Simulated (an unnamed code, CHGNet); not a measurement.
# Lattice constant a of rock-salt LiI at several levels of theory

No measured value is used here.

```json
[
 {"level (code)": "CHGNet-r²SCAN", "value (Å)": "5.982"},
 {"level (code)": "LDA (unnamed code)", "value (Å)": "5.805"},
 {"level (code)": "PBE (unnamed code)", "value (Å)": "6.020"},
 {"level (code)": "PBE+SOC (unnamed code)", "value (Å)": "6.023"},
 {"level (code)": "PBEsol+SOC (unnamed code)", "value (Å)": "5.906"},
 {"level (code)": "PBE-D4 (unnamed code)", "value (Å)": "5.904"},
 {"level (code)": "r²SCAN-D4 (unnamed code)", "value (Å)": "5.985"},
 {"level (code)": "r²SCAN+rVV10 (unnamed code)", "value (Å)": "5.964"},
 {"level (code)": "B3LYP (VWN-RPA form) (unnamed code)", "value (Å)": "6.117"},
 {"level (code)": "HSE06 (unnamed code)", "value (Å)": "5.985"},
 {"level (code)": "Hartree–Fock (unnamed code)", "value (Å)": "6.279"}
]
```

Hartree–Fock leaves out electron correlation, dispersion included, and gives the largest lattice constant here. Cutoffs and k meshes differ between the levels. The unnamed code's density-functional and Hartree–Fock values are scalar-relativistic unless marked +SOC, with PAW data made under PBE.

Machine-learned potentials (CHGNet-r²SCAN) are trained on DFT data: a solid inside that data is no test of them.

The unnamed code is a first-principles code.
